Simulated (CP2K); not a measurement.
# GFN2-xTB run of CH2F2 (SMILES FCF)

Aim: the energy change on altering one bond length of CH2F2 at GFN2-xTB, from 2 runs. 

The results are computed with CP2K 2026.2.

2 further runs of the same task are left out: 2 that didn't finish.

**1. The system as given**

The species is CH2F2 (5 atoms), meant as a singlet with charge 0. As SMILES, `FCF`. The coordinates come from a PBE0-D4/def2-TZVP relaxation.

Bond lengths: F1–C2 1.351 Å, C2–F3 1.351 Å, C2–H4 1.093 Å, C2–H5 1.094 Å. Angles: F1–C2–F3 108.6°, F1–C2–H4 108.8°, F1–C2–H5 108.8°, F3–C2–H4 108.8°, F3–C2–H5 108.8°, H4–C2–H5 113.0°.

**2. A single-point energy at GFN2-xTB**

calc.inp reads:

```
&GLOBAL
  PROJECT calc
  RUN_TYPE ENERGY
  PRINT_LEVEL MEDIUM
&END GLOBAL
&FORCE_EVAL
  METHOD Quickstep
  &DFT
    CHARGE 0
    MULTIPLICITY 1
    &QS
      METHOD XTB
      EPS_DEFAULT 1.0E-10
      &XTB
        GFN_TYPE TBLITE
        &TBLITE
          METHOD GFN2
        &END TBLITE
        CHECK_ATOMIC_CHARGES F
      &END XTB
    &END QS
    &POISSON
      PERIODIC NONE
      POISSON_SOLVER ANALYTIC
    &END POISSON
    &SCF
      SCF_GUESS ATOMIC
      EPS_SCF 1.0E-06
      MAX_SCF 150
      ADDED_MOS 4
      &DIAGONALIZATION
        ALGORITHM STANDARD
      &END DIAGONALIZATION
      &MIXING
        METHOD DIRECT_P_MIXING
        ALPHA 0.4
      &END MIXING
    &END SCF
    &PRINT
      &MOMENTS
        PERIODIC F
        REFERENCE COM
        MAX_MOMENT 1
      &END MOMENTS
      &MO ON
        ENERGIES T
        OCCUPATION_NUMBERS T
        NDIGITS 6
        &EACH
          QS_SCF 0
        &END EACH
        ADD_LAST NUMERIC
      &END MO
      &HIRSHFELD OFF
      &END HIRSHFELD
    &END PRINT
  &END DFT
  &SUBSYS
    &CELL
      ABC [angstrom] 10.2 9.8 9.4
      PERIODIC NONE
    &END CELL
    &COORD
      SCALED T
      F    0.39393137   0.52301531   0.57417553
      C    0.50014706   0.50178061   0.49113298
      F    0.60606863   0.48521939   0.57576064
      H    0.48516667   0.40831122   0.42972872
      H    0.51536275   0.59168878   0.42423936
    &END COORD
  &END SUBSYS
&END FORCE_EVAL
```

Started as:

```console
$ OMP_NUM_THREADS=1 cp2k.psmp -i calc.inp > calc.out 2>&1
```

What it wrote, cut to the lines that bear on the results:

```text
CP2K| version string:                                       CP2K version 2026.2
[...]
 GLOBAL| Method name                                                        CP2K
[...]
 GLOBAL| Run type                                                         ENERGY
[...]
                             - Atoms:                                          5
[...]
                             - Spherical basis functions:                     14
[...]
 Number of electrons:                                                         20
[...]
  *** SCF run converged in     9 steps ***
[...]
  Fermi energy:                                                 0.01824957437319
[...]
 TB_DIPOLE| Moment [Debye]          0.00394571      -0.06063317      -2.08673848
 TB_DIPOLE| Derivative [a.u.]       0.00000000       0.00000000       0.00000000
[...]
 ENERGY| Total FORCE_EVAL ( QS ) energy [hartree]            -12.617135602004913
[...]
```

It took 1.7 s on 1 thread of Intel Xeon Platinum 8488C (Sapphire Rapids), shared host; peak memory 0.19 GiB.

**3. The distorted shape at the same level**

calc.inp reads:

```
&GLOBAL
 PROJECT_NAME calc
 RUN_TYPE ENERGY
 PRINT_LEVEL MEDIUM
&END GLOBAL

&FORCE_EVAL
 METHOD QS
 &DFT
  ! Quickstep
  &QS
   METHOD XTB
   EPS_DEFAULT 1.0E-10
   &XTB
    GFN_TYPE TBLITE
    &TBLITE
     METHOD GFN2
    &END TBLITE
    CHECK_ATOMIC_CHARGES F
   &END XTB
  &END QS
  ! cluster boundary conditions
  &POISSON
   PERIODIC NONE
   POISSON_SOLVER ANALYTIC
  &END POISSON
  ! SCF settings
  &SCF
   SCF_GUESS ATOMIC
   EPS_SCF 1.0E-06
   MAX_SCF 150
   ADDED_MOS 4
   &DIAGONALIZATION
    ALGORITHM STANDARD
   &END DIAGONALIZATION
   &MIXING
    METHOD DIRECT_P_MIXING
    ALPHA 0.4
   &END MIXING
  &END SCF
  &PRINT
   &MOMENTS
    PERIODIC F
    REFERENCE COM
    MAX_MOMENT 1
   &END MOMENTS
   &MO ON
    ENERGIES T
    OCCUPATION_NUMBERS T
    NDIGITS 6
    &EACH
     QS_SCF 0
    &END EACH
    ADD_LAST NUMERIC
   &END MO
   &HIRSHFELD OFF
   &END HIRSHFELD
  &END PRINT
 &END DFT
 ! structure
 &SUBSYS
  &CELL
   ABC 10.2 10.9 10.2
   PERIODIC NONE
  &END CELL
  &COORD
   SCALED T
   F    0.39393137   0.47219069   0.60534686
   C    0.50014706   0.45309894   0.52881745
   F    0.60606863   0.43820904   0.60680765
   H    0.48516667   0.36906225   0.47222922
   H    0.53362196   0.63093775   0.39319235
  &END COORD
 &END SUBSYS
&END FORCE_EVAL
```

Started as:

```console
$ OMP_NUM_THREADS=1 cp2k.psmp calc.inp > calc.out
```

What it wrote, cut to the lines that bear on the results:

```text
CP2K| version string:                                       CP2K version 2026.2
[...]
 GLOBAL| Method name                                                        CP2K
[...]
 GLOBAL| Run type                                                         ENERGY
[...]
                             - Atoms:                                          5
[...]
                             - Spherical basis functions:                     14
[...]
 Number of electrons:                                                         20
[...]
  *** SCF run converged in    20 steps ***
[...]
  Fermi energy:                                                -0.39447320871594
[...]
 TB_DIPOLE| Moment [Debye]         -0.07579966      -0.50116536      -1.45769273
 TB_DIPOLE| Derivative [a.u.]       0.00000000       0.00000000       0.00000000
[...]
 ENERGY| Total FORCE_EVAL ( QS ) energy [hartree]            -12.461724843726483
[...]
```

It took 1.7 s on 1 thread of Intel Xeon Platinum 8488C (Sapphire Rapids), shared host; peak memory 0.19 GiB.

**4. What came out**

Level: GFN2-xTB.

```
                                                         quantity         value
                                        first shape: total energy  -12.61714 Eh
           first shape: dipole moment (from atomic charges alone)        2.09 D
                                         first shape: HOMO energy     -13.07 eV
                                         first shape: LUMO energy       1.39 eV
                                       first shape: HOMO–LUMO gap      14.46 eV
                                    distorted shape: total energy  -12.46172 Eh
       distorted shape: dipole moment (from atomic charges alone)        1.54 D
                                     distorted shape: HOMO energy     -11.44 eV
                                     distorted shape: LUMO energy     -10.02 eV
                                   distorted shape: HOMO–LUMO gap       1.42 eV
energy change with the C2–H5 bond stretched from 1.094 to 2.406 Å      4.229 eV
```

One bond (distorted shape) is far stretched, which a spin-restricted single reference describes badly. With the C2–H5 bond stretched from 1.094 to 2.406 Å the energy rises by 4.23 eV (98 kcal/mol). The first shape isn't relaxed at this level, so the change isn't measured from a minimum. A restricted reference can't describe the breaking bond well at this length. The dipole (first shape) comes from point charges on the atoms alone, without atomic dipoles, so it is partial. The dipole (distorted shape) comes from point charges on the atoms alone, without atomic dipoles, so it is partial.
